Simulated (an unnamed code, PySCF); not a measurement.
Dimer: C2H4 (SMILES C=C) (first 6 atoms) with CH2O (SMILES C=O); geometry from B3LYP-D3(BJ)/def2-TZVP.
(charge 0, multiplicity 1):
```csv
atom,x (Å),y (Å),z (Å)
C,-0.6414,-0.4697,0.3149
C,0.2091,0.5451,0.2464
H,-0.3536,-1.4234,0.7403
H,-1.6558,-0.3890,-0.0569
H,-0.0744,1.4980,-0.1843
H,1.2247,0.4600,0.6134
C,-0.1320,0.1889,3.4834
O,0.7603,-0.5253,3.8481
H,0.0251,1.2604,3.2561
H,-1.1677,-0.1790,3.3555
```

Quantity: the interaction energy.

Counterpoise-corrected where a basis set is named; no monomer relaxation.

Cores are frozen in the correlated methods. CBS(a, b) extrapolates the correlation energy as X⁻³ and adds the Hartree–Fock energy of set b.

Run with the unnamed code (Gaussian orbitals); PySCF for the dispersion terms. Each number belongs to the level named beside it.

Costs are ratios of core time to PBE/def2-TZVPPD (roughly 8 s), for whole runs (searches for the state included, and forces where a run took them) on one shared machine, so rough; each difference counts from -74.5 meV (MP2/CBS(aug-cc-pVDZ, aug-cc-pVTZ) + ΔCCSD(T)/aug-cc-pVDZ, a level with limits of its own).

```
level                      basis functions  cost
-------------------------  ---------------  ----
PBE/def2-TZVPPD                        253    ×1
PBE-D3(BJ)/def2-TZVPPD                 253    ×1
B3LYP/def2-TZVPPD                      253    ×1
BHLYP-D3(BJ)/def2-TZVPPD               253    ×1
r2SCAN/def2-TZVPPD                     253    ×1
r2SCAN-D3(BJ)/def2-TZVPPD              253    ×1
MP2/aug-cc-pVTZ                        322    ×1
CAM-B3LYP/def2-TZVPPD                  253    ×1
B97M-V/def2-TZVPPD                     253    ×2
B2PLYP-D3(BJ)/def2-TZVPPD              253    ×3
wB97M-V/def2-TZVPPD                    253    ×3
CCSD(T)/aug-cc-pVDZ                    146    ×9
```

Each difference (meV): PBE/def2-TZVPPD 26.0; PBE-D3(BJ)/def2-TZVPPD -25.3; B3LYP/def2-TZVPPD 64.9; BHLYP-D3(BJ)/def2-TZVPPD -14.1; r2SCAN/def2-TZVPPD -4.1; r2SCAN-D3(BJ)/def2-TZVPPD -24.5; MP2/aug-cc-pVTZ -3.4; CAM-B3LYP/def2-TZVPPD 41.0; B97M-V/def2-TZVPPD -11.0; B2PLYP-D3(BJ)/def2-TZVPPD 0.7; wB97M-V/def2-TZVPPD -4.5; CCSD(T)/aug-cc-pVDZ 18.7.

The unnamed code is a quantum-chemistry and plane-wave program.
